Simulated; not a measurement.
Reactions of `CC1=C(N)C1`.

Program: an electronic-structure code. Geometries: PBE0-D4/def2-TZVP. ΔE: electronic, gas phase. CCSD(T)/CBS is the MP2 limit (def2-TZVPP, def2-QZVPP) plus CCSD(T) − MP2 in def2-TZVPP, frozen cores. This one scheme is used for every species, atoms too. For atomizations the MP2-based limit and the directly extrapolated one differ by several kJ/mol either way, and by 10 to 25 for some Ge, Se and Sn compounds, so smaller differences from it don't rank the levels. Functionals use def2-TZVPP. No spin–orbit coupling; open shells (•) take unrestricted orbitals. Spin–orbit coupling would lower the free atoms: a little for C. One conformer a species, not always the lowest.

| reaction | CCSD(T)/CBS(def2) (kcal/mol) |
| --- | --- |
| `CC1=C(N)C1` → `NC1=CC1` + `[CH2]` (triplet) | ? |
| `CC1=C(N)C1` + `OC(O)(Cl)Cl` → `COC(O)(Cl)Cl` + `NC1=CC1` | 13.5 |
| `CC1=C(N)C1` + H₂O → `CC1=C(O)C1` + NH₃ | 7.3 |
| `CC1=C(N)C1` → `CCCC#N` | -50.2 |
| `CC1=C(N)C1` → 4 C• + 7 H• + N• | 1152.4 |
| `CC1=C(N)C1` → `C=CC(=C)N` | -31.4 |
| `CC1=C(N)C1` + H₂ → `NC1=CC1` + CH₄ | ? |
| `CC1=C(N)C1` + H₂ → `CC1=CC1` + NH₃ | ? |
| `CC1=C(N)C1` → `CCC1=NC1` | -10.4 |
| `CC1=C(N)C1` → `C#CCNC` | -2.8 |

Q: Fill in the missing values. (An estimate is asked.)

A: Computed: `CC1=C(N)C1` → `NC1=CC1` + `[CH2]` (triplet): +107.7 kcal/mol; `CC1=C(N)C1` + H₂ → `NC1=CC1` + CH₄: -12.6 kcal/mol; `CC1=C(N)C1` + H₂ → `CC1=CC1` + NH₃: -15.6 kcal/mol.

Largest T1 diagnostic: 0.012, for `C=CC(=C)N`.

Wall-clock times of runs on species here (2 to 12 atoms): PBE0-D4/def2-TZVPP single point (15 runs), 0.05 to 6 s each; PBE0-D4/def2-TZVP relaxation (15 runs), 0.15 to 42 s each; MP2/def2-QZVPP single point (10 runs), 17 to 38 s each; PBE0-D4/def2-TZVP vibrational analysis (13 runs), 0.15 s to 2.8 min each. They ran on 2 to 4 threads of various AMD EPYC, Arm Neoverse and Intel Xeon processors (where recorded). Some hosts were shared, so the times are rough. The program was a development build.
